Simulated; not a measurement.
The input, for the program:

```yaml
crystal:
  periodic: [false, false, false]
  atoms:
    - {symbol: B, position_ang: [0.000000, 0.000000, 0.269317]}
    - {symbol: Be, position_ang: [0.000000, 0.000000, -2.080089]}
    - {symbol: H, position_ang: [0.000000, 0.000000, 1.810772]}
basis:
  gaussian: {orbitals: 6-31G, point_charges: [{charge: -1.00, position_ang: [4.081, 0.474, 0.975]}]}
magnetization: {spin_polarized: true, initial_magnetization: 2}
hamiltonian: {xc: {name: PBE}}
correlation: {method: ccsdt, electrons: outside_noble_gas}
scf: {omitted_lower_state_checks: [cluster_reference]}
output: {forces: true}
```

```sh
$ dft run in.yaml --threads 1 --pin off --events-out ev --progress --plain --max-ram 2393MiB
```

Task: Roughly how long does this take on 1 thread of Arm Neoverse V1, shared host, and how much host memory?

Result: 3.9 s wall and 0.1 GiB.

```
these checks for a lower state are left out or cut short: cluster_reference
444 factors; integrals over basis functions are off by at most 2.0e-7 eV
mean field evaluation 1: about -1084.2382 eV, gradient 6.9e0 eV
mean field evaluation 2: about -1084.2331 eV, gradient 6.9e0 eV
mean field evaluation 4: about -1084.8482 eV, gradient 1.7e0 eV
mean field evaluation 8: about -1084.8857 eV, gradient 6.4e-2 eV
mean field evaluation 16: about -1084.8857 eV, gradient 2.0e-5 eV
mean field evaluation 32: about -1084.8856 eV, gradient 1.1e-1 eV
mean field -1084.88573928 eV, -39.8688155567 hartree, gradient 3.1e-6 eV, S^2 2.004978; 4 other end points of the search recorded, 0 dependent functions left out
2 core orbitals not correlated: weight in the atoms' cores, before any rotation towards them, 1.000 or more for the frozen orbitals, at most 0.000 for the correlated occupied ones
reference -1079.34020248 eV, -39.6650208381 hartree; 4, 2 occupied and 14, 16 virtual orbitals, 444 factors
second order -1.70865938 eV of doubles, -0.18496396 eV of singles
cycle   1  -2.25064720 eV  change   -3.6e-1 eV  update   7.6e-2
cycle   2  -2.55791568 eV  change   -3.1e-1 eV  update   4.2e-2
cycle   3  -2.62644318 eV  change   -6.9e-2 eV  update   2.2e-2
cycle   4  -2.64541776 eV  change   -1.9e-2 eV  update   1.2e-2
...
cycle  17  -2.66336273 eV  change    2.6e-6 eV  update   4.7e-6
cycle  18  -2.66336399 eV  change   -1.3e-6 eV  update   3.2e-6
cycle  19  -2.66336639 eV  change   -2.4e-6 eV  update   2.0e-6
cycle  20  -2.66336782 eV  change   -1.4e-6 eV  update   1.2e-6
cycle  21  -2.66336761 eV  change    2.1e-7 eV  update   6.9e-7
cycle  22  -2.66336707 eV  change    5.4e-7 eV  update   4.2e-7
cycle  23  -2.66336689 eV  change    1.8e-7 eV  update   2.6e-7
cycle  24  -2.66336685 eV  change    3.8e-8 eV  update   1.7e-7
cycle  25  -2.66336701 eV  change   -1.6e-7 eV  update   9.4e-8
cycle  26  -2.66336705 eV  change   -3.7e-8 eV  update   5.3e-8
the calculation of the forces begins
Total energy: -1082.00356953 eV, -39.7628977718 hartree
Atom 0 at     0.000000     0.000000     0.269317 Å, force     0.146668     0.017035     1.114157 eV/Å
Atom 1 at     0.000000     0.000000    -2.080089 Å, force     0.019731     0.002292     2.199088 eV/Å
Atom 2 at     0.000000     0.000000     1.810772 Å, force    -0.065308    -0.007585    -3.259737 eV/Å
Dipole moment:     0.163212     0.018957     0.071134 e Å
Checks for a lower state left out: cluster_reference
```

Forces (eV/Å):
```
B    0.147  0.017  1.114
Be   0.020  0.002  2.199
H   -0.065 -0.008 -3.260
```
